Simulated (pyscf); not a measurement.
Substitution at C: H₃C–ZnH (SMILES [CH3][ZnH]) + CH₃• (SMILES [CH3]) → H₃C–CH₃ (SMILES CC) + ZnH• (SMILES [ZnH])

Gas phase, doublet surface, charge 0. Bonds broken: C1–Zn2. Bonds formed: C1–C7. Structures and frequencies: ωB97X-D3(BJ)/def2-SVP in PySCF.

Transition state (Å):

```xyz
10

C     -0.9609     0.1868     0.0590
Zn    -2.3584     0.9376     1.6551
H     -1.4411    -0.7915     0.0869
H     -1.3218     0.9516    -0.6288
H     -0.1024     0.3908     0.6990
H     -3.3570     1.4695     2.7836
C      0.3161    -0.5026    -1.4071
H     -0.3282    -0.8020    -2.2435
H      0.9707     0.3439    -1.6513
H      0.8552    -1.3461    -0.9573
```

One imaginary mode, 1118i cm⁻¹; descent along it reached the two sides named.

```tsv
bond	change	reactant side (Å)	saddle	product side
C1–Zn2	breaks	1.945	2.250	3.8
C1–C7	forms	3.6	2.063	1.527
```

Electronic energies relative to the separated reactants (kcal/mol):

| level | barrier | reaction energy | reverse barrier |
|---|---|---|---|
| ωB97X-D3(BJ)/def2-TZVP | 30.8 | -20.2 | 51.0 |
| PBE/def2-TZVP | 20.0 | -22.9 | 42.9 |
| r²SCAN/def2-TZVP | 26.0 | -18.8 | 44.7 |
| B3LYP-D3(BJ)/def2-TZVP | 24.3 | -22.8 | 47.1 |
| PBE0-D3(BJ)/def2-TZVP | 25.0 | -23.2 | 48.2 |
| M06-2X/def2-TZVP | 25.3 | -26.4 | 51.7 |
| ωB97M-D3(BJ)/def2-TZVP | 29.4 | -22.3 | 51.8 |
| HF/def2-TZVP | 44.5 | -22.5 | 67.0 |

With ωB97M-D3(BJ)/def2-TZVP energies and thermal terms (ideal gas, 1 atm, RRHO with modes under 100 cm⁻¹ raised to 100, one conformer, R ln 2 for chiral ones without a mode under 150 cm⁻¹), in kcal/mol:

```
T (K)   ΔH‡   ΔG‡     ΔH     ΔG
-----  ----  ----  -----  -----
298    31.0  39.6  -18.3  -17.1
600    31.2  48.2  -19.4  -15.4
900    31.6  56.6  -19.9  -13.2
1200   32.1  64.8  -20.1  -10.9
```

The same reactants have a lower saddle, for the exchange of one methyl for the other at Zn, which gives H₃C–ZnH + CH₃• again (barrier +1.7 kcal/mol at ωB97M-D3(BJ)/def2-TZVP, against +29.4 kcal/mol here). One saddle was located; it need not be the lowest between these sides. The angle at the attacked C is 180°. Elements up to Kr have no core potential and no relativistic terms here.
